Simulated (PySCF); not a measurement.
**C3H8O2 (1,3-propanediol): levels of theory compared**

We compute a comparison of 4 runs (HF/3-21G, HF/def2-SVP, B3LYP/6-31G*, PBE0/6-31G**) of C3H8O2 (1,3-propanediol). Input form: a Python script.

The results are computed with PySCF 2.14.0.

### Step 1. The structure to begin with

C3H8O2 has 13 atoms, charge 0, and is taken as a singlet. SMILES: `OCCCO`. The coordinates come from a PBE0-D4/def2-TZVP relaxation. This is one conformer, not always the lowest.

Bond lengths: O1–C2 1.414 Å, C2–C3 1.517 Å, C3–C4 1.517 Å, C4–O5 1.413 Å, O1–H6 0.961 Å, C2–H7 1.098 Å, C2–H8 1.094 Å, C3–H9 1.095 Å, C3–H10 1.099 Å, C4–H11 1.097 Å, C4–H12 1.094 Å, O5–H13 0.960 Å. Some angles: O1–C2–C3 113.3°, C2–C3–C4 113.0°, C3–C4–O5 112.8°, O1–C2–H7 110.9°, O1–C2–H8 105.5°, C3–C2–H7 109.9°, C3–C2–H8 110.0°, C2–O1–H6 108.2°, C2–C3–H9 109.3°, C2–C3–H10 109.2°.

### Step 2. Energy and forces at HF/3-21G (run 1)

input.py reads:

```python
from pyscf import gto, scf

system = gto.Mole()
system.atom = '''
O     -3.213725    -0.006557     2.220183
C     -0.604013    -0.494182     2.527943
C      0.994242     0.478195     0.355306
C      0.374222    -0.780060    -2.145085
O      1.910551     0.086625    -4.150254
H     -3.465399     1.790478     2.267728
H      0.088212     0.288523     4.320367
H     -0.438322    -2.550185     2.661093
H      2.994989     0.173023     0.787921
H      0.736502     2.532535     0.185004
H     -1.638109    -0.543636    -2.579117
H      0.730644    -2.810873    -2.005132
H      1.530130     1.836133    -4.445921
'''
system.spin = 0
system.basis = '3-21g'
system.max_memory = 1860
system.unit = 'bohr'
system.verbose = 3
system.build()

myscf = scf.RHF(system)
myscf.conv_tol = 1e-10
myscf.kernel()
if not myscf.converged:
    myscf = myscf.newton().run(myscf.mo_coeff, myscf.mo_occ)

e_final = myscf.e_tot
print(f'total energy: {e_final:.8f} hartree')
grad = myscf.nuc_grad_method().kernel()
myscf.analyze()
```

The run is started by

```sh
$ OMP_NUM_THREADS=1 python input.py
```

The program printed:

```text
converged SCF energy = -266.470256177004
[... 15 lines left out ...]
MO #6   energy= -1.36297195212929  occ= 2
[... 10 lines left out ...]
MO #17  energy= -0.518909571470366 occ= 2
[... 10 lines left out ...]
MO #28  energy= 0.353625896800651  occ= 0
[... 10 lines left out ...]
MO #39  energy= 1.06886055182084   occ= 0
[... 10 lines left out ...]
MO #50  energy= 1.45717503806871   occ= 0
[... 10 lines left out ...]
MO #61  energy= 3.44440741885701   occ= 0
[... 14 lines left out ...]
Dipole moment(X, Y, Z, Debye):  0.11801,  2.43898,  1.30764
```

Run time: 5.4 s. Hardware: 1 thread of Intel Xeon at 2.50GHz (Skylake/Cascade Lake), shared host; peak memory 0.13 GiB.

### Step 3. Energy and gradient at HF/def2-SVP (run 2)

calc.py reads:

```python
import pyscf.grad
from pyscf import gto

molecule = gto.M(
    atom='''
O     -1.700630    -0.003470     1.174870
C     -0.319630    -0.261510     1.337730
C      0.526130     0.253050     0.188020
C      0.198030    -0.412790    -1.135130
O      1.011020     0.045840    -2.196220
H     -1.833810     0.947480     1.200030
H      0.046680     0.152680     2.286240
H     -0.231950    -1.349500     1.408190
H      1.584880     0.091560     0.416950
H      0.389740     1.340160     0.097900
H     -0.866850    -0.287680    -1.364810
H      0.386640    -1.487450    -1.061070
H      0.809710     0.971640    -2.352680
''',
    verbose=3,
    max_memory=1860,
    basis='def2-svp',
)

mf = molecule.RHF()
mf.conv_tol = 1e-10
mf.kernel()
if not mf.converged:
    mf = mf.newton().run(mf.mo_coeff, mf.mo_occ)

energy = mf.e_tot
print('E = %.10f Eh' % energy)
grad = mf.Gradients().kernel()
mf.analyze()
```

The run is started by

```sh
$ OMP_NUM_THREADS=1 python calc.py
```

The program printed:

```text
converged SCF energy = -267.765388760787
[... 24 lines left out ...]
MO #15  energy= -0.585684890826321 occ= 2
[... 18 lines left out ...]
MO #34  energy= 0.623089202827356  occ= 0
[... 18 lines left out ...]
MO #53  energy= 1.19658368984877   occ= 0
[... 18 lines left out ...]
MO #72  energy= 2.03236537638617   occ= 0
[... 18 lines left out ...]
MO #91  energy= 2.73017134479323   occ= 0
[... 18 lines left out ...]
MO #110 energy= 4.18472394260938   occ= 0
[... 14 lines left out ...]
Dipole moment(X, Y, Z, Debye):  0.08348,  2.22638,  1.18078
```

It took 28 s on 1 thread of Intel Xeon at 2.50GHz (Skylake/Cascade Lake), shared host; peak memory 0.26 GiB.

Run 3 isn't shown in full; the table further down has it.

### Step 4. Energy and forces at PBE0/6-31G(d,p) (spherical functions) (run 4)

mol.xyz reads:

```xyz
13
C3H8O2
O     -1.700630    -0.003470     1.174870
C     -0.319630    -0.261510     1.337730
C      0.526130     0.253050     0.188020
C      0.198030    -0.412790    -1.135130
O      1.011020     0.045840    -2.196220
H     -1.833810     0.947480     1.200030
H      0.046680     0.152680     2.286240
H     -0.231950    -1.349500     1.408190
H      1.584880     0.091560     0.416950
H      0.389740     1.340160     0.097900
H     -0.866850    -0.287680    -1.364810
H      0.386640    -1.487450    -1.061070
H      0.809710     0.971640    -2.352680
```

calc.py reads:

```python
import pyscf.grad
from pyscf import gto, dft

system = gto.Mole()
system.atom = 'mol.xyz'
system.basis = '6-31g**'
system.max_memory = 1860
system.charge = 0
system.verbose = 4
system.build()

ks = dft.RKS(system)
ks.xc = 'pbe0'
ks.conv_tol = 1e-10
ks.grids.level = 5
ks.kernel()
if not ks.converged:
    ks = ks.newton().run(ks.mo_coeff, ks.mo_occ)

energy = ks.e_tot
print('E(%s) = %.9f' % ('PBE0', energy))
grad = ks.Gradients().kernel()
ks.analyze()
```

The run is started by

```sh
$ OMP_NUM_THREADS=1 python calc.py
```

The program printed:

```text
PySCF version 2.14.0

[... 112 lines left out ...]
MO #10  energy= -0.622398261811979 occ= 2
[... 19 lines left out ...]
MO #30  energy= 0.232005881901408  occ= 0
[... 19 lines left out ...]
MO #50  energy= 0.94145957328877   occ= 0
[... 19 lines left out ...]
MO #70  energy= 1.85732885036614   occ= 0
[... 19 lines left out ...]
MO #90  energy= 2.63298390473462   occ= 0
[... 19 lines left out ...]
MO #110 energy= 3.612463252773     occ= 0
[... 126 lines left out ...]
Dipole moment(X, Y, Z, Debye):  0.02439,  2.17789,  0.98478
```

It took 92 s on 1 thread of Intel Xeon at 2.50GHz (Skylake/Cascade Lake), shared host; peak memory 1.1 GiB.

### Step 5. The series

```csv
run,level,integration grid,energy (Eh),dipole moment (D),HOMO energy (eV),LUMO energy (eV),wall time
1,HF/3-21G,–,-266.470256,2.77,-11.25,6.75,5.4 s
2,HF/def2-SVP,–,-267.765389,2.52,-11.61,4.50,28 s
3,B3LYP/6-31G* (spherical functions),5,-269.545933,2.39,-6.88,1.90,75 s
4,PBE0/6-31G** (spherical functions),5,-269.261106,2.39,-7.20,2.31,92 s
```

### Step 6. What came out

| quantity | value |
| --- | --- |
| run 4: total energy | -269.26111 Eh |
| run 4: dipole moment | 2.39 D |
| run 4: HOMO energy | -7.20 eV |
| run 4: LUMO energy | 2.31 eV |
| run 4: HOMO–LUMO gap | 9.51 eV |
| run 4: largest force on an atom | 0.260 eV/Å |

**Reading.** The dipole moment (its size) runs from 2.39 D (PBE0/6-31G**) to 2.77 D (HF/3-21G). The two ends differ in method and basis. The HOMO–LUMO gap runs from 8.78 eV (B3LYP/6-31G*) to 18.00 eV (HF/3-21G). Totals of different functionals can't be ranked against each other. All runs together took 3.4 min, the longest 92 s.
